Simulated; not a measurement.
Input for the program: RO-wB97X-V/cc-pV(T+d)Z on SO, 2S+1 = 3, a point of a bond scan (R = 1.490 Å). Files ending in .json are basis or fitting sets from the Basis Set Exchange.

Input:
```yaml
crystal:
  periodic: [false, false, false]
  atoms:
    - {symbol: S, position_ang: [-0.00000000, -0.00000000, -0.49664829]}
    - {symbol: O, position_ang: [0.00000000, 0.00000000, 0.99329659]}
basis:
  gaussian:
    orbitals: cc-pV_T+d_Z.json
    pivot_positions_ang: [[-0.00000000, -0.00000000, -0.49664829], [0.00000000, 0.00000000, 0.99329659]]
hamiltonian:
  xc: {name: wB97X-V}
magnetization: {spin_polarized: false, initial_magnetization: 2}
output: {orbitals: {seedname: ./end}}
```

Output:

```
WARN dft: RAYON_NUM_THREADS=2 ignored (pool sized by the plan → 2); use --threads N
Functional definition: wB97X-V
integrals: 0.02 GiB planned
468 factors; their error is unknown
integrals: 0.05 GiB planned
79 factors; integrals over basis functions are off by at most 2.5e-5 eV
mean field: 0.26 GiB planned
mean field evaluation 1: about -12877.1113 eV, gradient 3.5e1 eV
mean field evaluation 2: about -12868.8537 eV, gradient 6.7e1 eV
mean field evaluation 4: about -12879.6107 eV, gradient 9.4e-1 eV
mean field evaluation 8: about -12879.6145 eV, gradient 1.7e-2 eV
mean field evaluation 16: about -12851.6422 eV, gradient 3.9e1 eV
mean field -12879.61453959 eV, -473.3171042137 hartree, gradient 6.6e-5 eV, S^2 2.000000; 0 other end points of the search recorded, 0 dependent functions left out
reference -12879.61453932 eV, -473.3171042038 hartree; 13, 11 occupied and 56, 58 virtual orbitals, 468 factors
Total energy: -12879.61453932 eV, -473.3171042038 hartree
```

The run converged.

Cost: very roughly 1.4 core-seconds.
